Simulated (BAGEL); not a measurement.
# CH3Na (SMILES [CH3][Na]) at HF/STO-3G (density fitting with qzvpp-jkfit)

Aim: the vertical ionisation energy of CH3Na at HF/STO-3G (density fitting with qzvpp-jkfit), from 2 runs. 

The calculation is run with BAGEL 1.2.2.

### 1 The structure to begin with

The species is CH3Na (5 atoms), meant as a singlet with charge 0. SMILES: `[CH3][Na]`. The shape is that of a PBE0-D4/def2-TZVP optimisation.

Bond lengths: C1–Na2 2.300 Å, C1–H3 1.095 Å, C1–H4 1.095 Å, C1–H5 1.095 Å. Angles: Na2–C1–H3 110.6°, Na2–C1–H4 110.6°, Na2–C1–H5 110.6°, H3–C1–H4 108.3°, H3–C1–H5 108.3°, H4–C1–H5 108.3°.

### 2 The energy at HF/STO-3G (density fitting with qzvpp-jkfit)

File hf.json:

```json
{ "bagel": [

{
  "title": "molecule",
  "basis": "sto-3g",
  "df_basis": "qzvpp-jkfit",
  "angstrom": "true",
  "geometry": [
    { "atom": "C", "xyz": [      -0.098700,      -0.066600,      -0.202600 ] },
    { "atom": "Na", "xyz": [       0.994600,       0.455400,       1.752700 ] },
    { "atom": "H", "xyz": [      -0.020200,      -1.138000,      -0.414200 ] },
    { "atom": "H", "xyz": [      -1.160000,       0.192900,      -0.132200 ] },
    { "atom": "H", "xyz": [       0.334200,       0.482600,      -1.045000 ] }
  ]
},

{ "title": "hf" },

{ "title": "print", "file": "orbitals.molden", "orbitals": "true" }

]}
```

Run with:

```sh
BAGEL_NUM_THREADS=1 BAGEL hf.json > hf.out
```

The log of the run:

```text
* using 1 threads per process

  ===============================================================
  ===============================================================

  *** Geometry ***

  { "atom" : "C", "xyz" : [     -0.186516,     -0.125856,     -0.382859 ] },
  { "atom" : "Na", "xyz" : [      1.879522,      0.860581,      3.312123 ] },
  { "atom" : "H", "xyz" : [     -0.038172,     -2.150508,     -0.782725 ] },
  { "atom" : "H", "xyz" : [     -2.192082,      0.364528,     -0.249822 ] },
  { "atom" : "H", "xyz" : [      0.631546,      0.911982,     -1.974764 ] },

  Number of auxiliary basis functions:      241

  Since a DF basis is specified, we compute 2- and 3-index integrals:
    o Being stored without compression. Storage requirement is 0.001 GB

  Number of basis functions:       17
  Number of electrons      :       20

    * METHOD: MOLECULE                             0.04

  *** RHF ***

  === Nuclear Repulsion ===
    30.8526849987

      * DIIS with orbital gradients will be used.

  === RHF iteration (sto-3g) ===
      0       -198.89615194          0.01986128           0.00
      1       -198.92530694          0.00528228           0.00
      2       -198.92749110          0.00081204           0.00
      3       -198.92762374          0.00010859           0.00
      4       -198.92762650          0.00002504           0.00
      5       -198.92762663          0.00000348           0.00
      6       -198.92762663          0.00000066           0.00
      7       -198.92762663          0.00000013           0.00
      8       -198.92762663          0.00000002           0.00
      9       -198.92762663          0.00000000           0.00
    * SCF iteration converged.

    * Permanent dipole moment:
           (   -1.471532,    -0.702639,    -2.631769) a.u.

    * METHOD: HF                                   0.06

    * METHOD: PRINT                                0.00

  ===============================================================
```

It took 0.22 s on 1 thread of Arm Neoverse V1, shared host.

### 3 The doublet cation, same level

File input.json:

```json
{ "bagel": [

{
  "title": "molecule",
  "basis": "sto-3g",
  "df_basis": "qzvpp-jkfit",
  "angstrom": true,
  "geometry": [
    { "atom": "C", "xyz": [   -0.098700,   -0.066600,   -0.202600 ] },
    { "atom": "Na", "xyz": [    0.994600,    0.455400,    1.752700 ] },
    { "atom": "H", "xyz": [   -0.020200,   -1.138000,   -0.414200 ] },
    { "atom": "H", "xyz": [   -1.160000,    0.192900,   -0.132200 ] },
    { "atom": "H", "xyz": [    0.334200,    0.482600,   -1.045000 ] }
  ]
},
{
  "title": "uhf",
  "charge": 1,
  "nopen": 1
},
{
  "title": "print",
  "file": "orbitals.molden",
  "orbitals": true
}

]}
```

Run with:

```sh
BAGEL_NUM_THREADS=1 BAGEL input.json > input.out
```

The log of the run:

```text
* using 1 threads per process

  ===============================================================
  ===============================================================

  *** Geometry ***

  { "atom" : "C", "xyz" : [     -0.186516,     -0.125856,     -0.382859 ] },
  { "atom" : "Na", "xyz" : [      1.879522,      0.860581,      3.312123 ] },
  { "atom" : "H", "xyz" : [     -0.038172,     -2.150508,     -0.782725 ] },
  { "atom" : "H", "xyz" : [     -2.192082,      0.364528,     -0.249822 ] },
  { "atom" : "H", "xyz" : [      0.631546,      0.911982,     -1.974764 ] },

  Number of auxiliary basis functions:      241

  Since a DF basis is specified, we compute 2- and 3-index integrals:
    o Being stored without compression. Storage requirement is 0.001 GB

  Number of basis functions:       17
  Number of electrons      :       20

    * METHOD: MOLECULE                             0.04

  *** Open-shell HF ***

  === Nuclear Repulsion ===
    30.8526849987

      * DIIS with orbital gradients will be used.

  === UHF iteration (sto-3g) ===
      0       -198.83868200          0.03572432           0.00
      1       -198.86378015          0.00788590           0.00
      2       -198.86580709          0.00246328           0.00
      3       -198.86619917          0.00096068           0.00
      4       -198.86637352          0.00019022           0.00
      5       -198.86641421          0.00004809           0.00
      6       -198.86642203          0.00001798           0.00
      7       -198.86642400          0.00000717           0.00
      8       -198.86642441          0.00000149           0.00
      9       -198.86642442          0.00000018           0.00
     10       -198.86642442          0.00000005           0.00
     11       -198.86642442          0.00000001           0.00
    * SCF iteration converged.

    * S^2 (UHF) is 0.7562

    * Permanent dipole moment:
           (   -0.771945,    -0.368565,    -1.380572) a.u.

    * METHOD: UHF                                  0.08

    * METHOD: PRINT                                0.00

  ===============================================================
```

Run time: 0.24 s. Hardware: 1 thread of Arm Neoverse V1, shared host.

### 4 Results

Level: HF/STO-3G (density fitting with qzvpp-jkfit).

| quantity | value |
| --- | --- |
| singlet CH3Na: total energy | -198.92763 Eh |
| singlet CH3Na: dipole moment | 7.87 D |
| singlet CH3Na: HOMO energy | -3.13 eV |
| singlet CH3Na: LUMO energy | 11.51 eV |
| singlet CH3Na: HOMO–LUMO gap | 14.65 eV |
| doublet cation: total energy | -198.86642 Eh |
| doublet cation: ⟨S²⟩ | 0.756 |
| vertical ionisation energy (to the doublet cation), in doubt | 1.665 eV |

**Reading.** Removing an electron at fixed nuclei costs 1.67 eV (38 kcal/mol). −ε(HOMO) before ionisation, 3.13 eV, is 1.47 eV above this ionisation energy. In a minimal basis such a difference can be off by several eV, whatever the method.
